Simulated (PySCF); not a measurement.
C3H4N2O.
Numbering: `[CH3:1][c:2]1[n:3][cH:4][n:5][o:6]1` (hydrogens: H7, H8, H9 on C1; H10 on C4)

The closed-shell ground state was solved at several levels (PySCF, density fitting, gas phase, non-relativistic). Geometry: GFN2-xTB; no solvent, vibrations or thermal averaging.

| level | basis functions | HOMO (eV) | LUMO (eV) | gap (eV) | dipole (D) |
| --- | --- | --- | --- | --- | --- |
| PBE0/def2-SVPD | 155 | -8.36 | -0.75 | 7.61 | 2.03 |
| B3LYP/pcJ-1 | 202 | -8.11 | -0.93 | 7.18 | 1.95 |

Question: Estimate the row for PBE0/pcSseg-1, a basis of 122 functions; the other rows only guide the guess.

Answer: HOMO -8.35 eV, LUMO -0.69 eV, gap 7.66 eV, dipole 1.98 D.

Question: Over all these levels, which gives the widest orbital gap and which the narrowest?

Answer: PBE0/pcSseg-1 (global hybrid, 25 % exact exchange) has the widest, 7.66 eV, and B3LYP/pcJ-1 (global hybrid, 20 % exact exchange) the narrowest, 7.18 eV. Functional and basis both differ between the two, so the spread mixes both effects.

Question: How far do the dipole and the HOMO energy spread over the levels?

Answer: The dipole runs from 1.95 to 2.03 D (mean 1.99 D) and the HOMO from -8.36 to -8.11 eV.

Wall times with 10 atoms in the input: PBE0/pcSseg-1 NMR shielding, 6.9 s; TDDFT PBE0/def2-SVPD, 15 s; B3LYP/pcJ-1 indirect spin-spin coupling, 16 s. They ran on one thread (processor not recorded). The times give a sense of scale, and aren't a controlled comparison.
